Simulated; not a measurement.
Job for the program: R-CCSD(T)/aug-cc-pV(D+d)Z on H2S (SMILES S). Files ending in .json are basis or fitting sets from the Basis Set Exchange.

Input:
```yaml
crystal:
  periodic: [false, false, false]
  atoms:
    - {symbol: S, position_ang: [0.16457729, 0.85949222, 3.76073200]}
    - {symbol: H, position_ang: [0.65477261, -0.37475364, 3.95745050]}
    - {symbol: H, position_ang: [0.06550848, 0.67279958, 2.43315246]}
basis:
  gaussian:
    orbitals: aug-cc-pV_D+d_Z.json
magnetization: {spin_polarized: false}
correlation: {method: ccsd_t, electrons: outside_noble_gas}
scf: {lower_state_search: off}
```

It printed:

```
WARN dft: RAYON_NUM_THREADS=1 ignored (pool sized by the plan → 1); use --threads N
Functional definition: HF
these checks for a lower state are left out or cut short: stability, starts, cluster_reference, orbital_swaps, neighbouring_geometries, increment
integrals: 0.02 GiB planned
480 factors; integrals over basis functions are off by at most 1.2e-3 eV
mean field: 0.07 GiB planned
mean field evaluation 1: about -10848.6719 eV, gradient 1.1e1 eV
mean field evaluation 2: about -10848.6718 eV, gradient 1.1e1 eV
mean field evaluation 4: about -10849.2268 eV, gradient 1.3e0 eV
mean field evaluation 8: about -10849.2395 eV, gradient 4.8e-4 eV
mean field -10849.23952657 eV, -398.7021987228 hartree, gradient 1.3e-6 eV, S^2 0.000000; 0 other end points of the search recorded, 0 dependent functions left out
5 core orbitals not correlated
reference -10849.23952657 eV, -398.7021987228 hartree; 4, 4 occupied and 41, 41 virtual orbitals, 480 factors
second order -4.26315766 eV of doubles, -0.00000000 eV of singles
coupled cluster: 0.08 GiB planned
cycle   1  -4.74691109 eV  change   -4.8e-1 eV  update   4.9e-2
cycle   2  -4.90335711 eV  change   -1.6e-1 eV  update   1.6e-2
cycle   3  -4.91321642 eV  change   -9.9e-3 eV  update   3.8e-3
cycle   4  -4.91277433 eV  change    4.4e-4 eV  update   1.0e-3
cycle   5  -4.91239730 eV  change    3.8e-4 eV  update   2.7e-4
cycle   6  -4.91235396 eV  change    4.3e-5 eV  update   7.4e-5
cycle   7  -4.91236149 eV  change   -7.5e-6 eV  update   2.2e-5
cycle   8  -4.91236007 eV  change    1.4e-6 eV  update   7.1e-6
perturbative correction -0.14120600 eV, -0.0051892247 hartree
Total energy: -10854.29309264 eV, -398.8879138504 hartree
Checks for a lower state left out: stability, starts, cluster_reference, orbital_swaps, neighbouring_geometries, increment
```

The run converged.

Cost: around 0.7 core-seconds (rough).
